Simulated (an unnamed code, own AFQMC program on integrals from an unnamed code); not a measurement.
# C2 (triplet): AFQMC on the coupled-cluster ladder, cc-pVQZ, part 2 of 2

unnamed code, Gaussian basis, and an in-house AFQMC program on its integrals; all values are calculated; cc-pVQZ, frozen cores. Earlier steps stand in the parts before.

### 12 Phaseless AFQMC, CISD trial on UHF

It reads the integrals that the CCSD(T) run on this determinant wrote.

Command:

```sh
$ afqmc ham --method phaseless --trial cisd --walkers 400 --populations 10 --least-time 60 --time-step 0.005 --steps-per-block 50 --equilibration-blocks 28 --max-blocks 4000 --target-error 0.00017 --factor-cut 1e-05 --start spin_pure --seed 158 --release-times 0.24,0.5,1,1.5 --release-step 0.02 --release-every 3 --taylor-order 6
```

What it wrote:

```text
orbitals 108  electrons 5 3  factors 662 of 662
reference energy -75.50124706 Eh
CCSD correlation -0.27721762 Eh in 11 cycles, weight of the determinant in the CISD state 0.8668
energy of the start -75.777675 Eh
 block  time / (1/Eh)  mean weight  energy / Eh
     1     0.250  0.9996  -75.777987
     2     0.500  0.9998  -75.781739
     3     0.750  1.0004  -75.787705
     4     1.000  0.9990  -75.788797
     5     1.250  0.9996  -75.789228
     6     1.500  1.0003  -75.790066
     7     1.750  1.0007  -75.795053
     8     2.000  0.9999  -75.793809
     9     2.250  0.9992  -75.794381
    10     2.500  0.9994  -75.792231
    11     2.750  1.0005  -75.798903
    21     5.250  1.0016  -75.800546
    31     7.750  1.0000  -75.797207
    41    10.250  1.0002  -75.794690
    51    12.750  0.9998  -75.791665
    61    15.250  1.0000  -75.793317
    71    17.750  0.9982  -75.799160
    81    20.250  1.0008  -75.813274
    91    22.750  0.9996  -75.794610
   101    25.250  1.0000  -75.795000
   111    27.750  1.0002  -75.791622
   121    30.250  1.0005  -75.800926
   131    32.750  0.9996  -75.805912
   141    35.250  1.0000  -75.793785
   151    37.750  1.0012  -75.795881
   161    40.250  0.9997  -75.795123
   171    42.750  1.0002  -75.799277
   181    45.250  1.0001  -75.796731
   191    47.750  1.0002  -75.794685
   201    50.250  0.9983  -75.794780
   211    52.750  1.0005  -75.795145
   221    55.250  1.0010  -75.795345
   231    57.750  0.9982  -75.795829
   241    60.250  0.9994  -75.794086
   251    62.750  0.9988  -75.794358
   261    65.250  0.9994  -75.794634
   271    67.750  0.9991  -75.792221
   281    70.250  0.9998  -75.796874
   291    72.750  1.0007  -75.788175
   301    75.250  1.0008  -75.792149
   311    77.750  1.0012  -75.795683
   321    80.250  1.0003  -75.793548
   331    82.750  0.9995  -75.793204
   341    85.250  0.9992  -75.795725
   351    87.750  1.0002  -75.789858
   361    90.250  1.0013  -75.797047
   371    92.750  0.9983  -75.793849
   381    95.250  1.0006  -75.805429
   391    97.750  1.0000  -75.795504
   401   100.250  1.0007  -75.797563
   411   102.750  0.9999  -75.794188
   421   105.250  1.0001  -75.796417
   431   107.750  0.9984  -75.793623
error from the spread of 10 populations
released: time / (1/Eh)  energy / Eh  error  mean overlap
  0.24  -75.797043  0.000245  0.9979
  0.50  -75.797340  0.000531  0.9915
  1.00  -75.799407  0.001177  0.9853
  1.50  -75.799019  0.000382  0.9838
energy -75.796229 +/- 0.000260 Eh
```

Hardware: 1 × H100 (card shared with other runs) with 2 threads, shared host.

Energy -2062.5205 ± 0.0071 eV. Caveats: constraint bias not in the error; error above the target.

### 13 Phaseless AFQMC, single-determinant trial on UHF

It reads the integrals that the CCSD(T) run on this determinant wrote.

Command:

```sh
$ afqmc ham --method phaseless --trial hf --walkers 400 --populations 10 --least-time 40 --time-step 0.005 --steps-per-block 20 --equilibration-blocks 112 --max-blocks 4000 --target-error 0.0008500000000000001 --factor-cut 1e-05 --start spin_pure --seed 9065 --taylor-order 6
```

What it wrote:

```text
orbitals 108  electrons 5 3  factors 662 of 662
reference energy -75.50124706 Eh
CCSD correlation -0.27721762 Eh in 11 cycles, weight of the determinant in the CISD state 0.8668
energy of the start -75.501484 Eh
 block  time / (1/Eh)  mean weight  energy / Eh
     1     0.100  1.0013  -75.574538
     2     0.200  1.0004  -75.623444
     3     0.300  1.0018  -75.658186
     4     0.400  1.0027  -75.680921
     5     0.500  1.0015  -75.693828
     6     0.600  1.0020  -75.716332
     7     0.700  0.9999  -75.728790
     8     0.800  1.0015  -75.731342
     9     0.900  1.0007  -75.738697
    10     1.000  0.9991  -75.745382
    21     2.100  1.0015  -75.776136
    41     4.100  1.0001  -75.779424
    61     6.100  0.9999  -75.771820
    81     8.100  1.0002  -75.793510
   101    10.100  0.9992  -75.793144
   121    12.100  0.9998  -75.776528
   141    14.100  1.0025  -75.777567
   161    16.100  1.0002  -75.780474
   181    18.100  0.9993  -75.800417
   201    20.100  1.0009  -75.792513
   221    22.100  0.9992  -75.811635
   241    24.100  0.9989  -75.764534
   261    26.100  0.9990  -75.806707
   281    28.100  1.0000  -75.791816
   301    30.100  0.9999  -75.772106
   321    32.100  0.9997  -75.791120
   341    34.100  0.9994  -75.782548
   361    36.100  1.0008  -75.762544
   381    38.100  0.9999  -75.792862
   401    40.100  1.0003  -75.793390
   421    42.100  1.0003  -75.761072
   441    44.100  1.0001  -75.783191
   461    46.100  0.9989  -75.774503
   481    48.100  1.0009  -75.794268
   501    50.100  1.0009  -75.787034
   521    52.100  0.9996  -75.764247
   541    54.100  1.0005  -75.782916
   561    56.100  0.9996  -75.777498
   581    58.100  1.0011  -75.763745
   601    60.100  0.9995  -75.771360
   621    62.100  1.0013  -75.797922
   641    64.100  0.9986  -75.799455
   661    66.100  0.9990  -75.777730
   681    68.100  0.9996  -75.794666
   701    70.100  0.9973  -75.806536
   721    72.100  1.0005  -75.782087
   741    74.100  1.0018  -75.824045
   761    76.100  0.9995  -75.764707
   781    78.100  1.0010  -75.804168
   801    80.100  0.9971  -75.779882
error from the spread of 10 populations
energy -75.783367 +/- 0.001475 Eh
```

Hardware: 1 × H100 (card shared with other runs) with 2 threads, shared host.

Energy -2062.1705 ± 0.0401 eV. Caveats: constraint bias not in the error; error above the target.

### 14 All levels side by side

On the ROHF determinant, counted from CCSD(T) (a yardstick, not exact):

```tsv
level	energy (eV)	from CCSD(T) (meV)	statistical error (meV)
HF	-2054.2788	+8264.1	
MP2	-2061.8348	+708.1	
CCSD	-2062.0222	+520.7	
CCSD(T)	-2062.5429	0.0	
Phaseless AFQMC, CISD trial, step 0.005, 400 walkers	-2062.5126	+30.2	9.1
Phaseless AFQMC, single-determinant trial, step 0.005, 400 walkers	-2062.0321	+510.7	38.2
```

On the UHF determinant, counted from CCSD(T) (a yardstick, not exact):

```tsv
level	energy (eV)	from CCSD(T) (meV)	statistical error (meV)
HF	-2054.4936	+8050.4	
MP2	-2061.6841	+859.9	
CCSD	-2062.0371	+506.9	
CCSD(T)	-2062.5440	0.0	
Phaseless AFQMC, CISD trial, step 0.005, 400 walkers	-2062.5205	+23.5	7.1
Phaseless AFQMC, single-determinant trial, step 0.005, 400 walkers	-2062.1705	+373.5	40.1
```

The functionals' totals stand on their own zeros and serve differences with other points: PBE -2063.941 eV; r2SCAN -2065.359 eV; PBE0 -2063.840 eV; B3LYP -2066.673 eV; wB97M-V -2065.852 eV; B2PLYP -2064.817 eV.

### 15 Outcome

What follows sums up all 2 parts.

```
                                                      quantity              value
              Phaseless AFQMC, CISD trial on ROHF from CCSD(T)    +30.2 ± 9.1 meV
Phaseless AFQMC, single-determinant trial on ROHF from CCSD(T)  +510.7 ± 38.2 meV
               Phaseless AFQMC, CISD trial on UHF from CCSD(T)    +23.5 ± 7.1 meV
 Phaseless AFQMC, single-determinant trial on UHF from CCSD(T)  +373.5 ± 40.1 meV
```

**Reading.** On ROHF the phaseless walk with the CISD trial lies +30.2 meV from CCSD(T), 3 times its error bar. A single-determinant trial moves the result by +480.5 meV. On UHF the phaseless walk with the CISD trial lies +23.5 meV from CCSD(T), 3 times its error bar. A single-determinant trial moves the result by +350.0 meV. Error bars are statistical and leave out the constraint, the time step and what remains of the start.
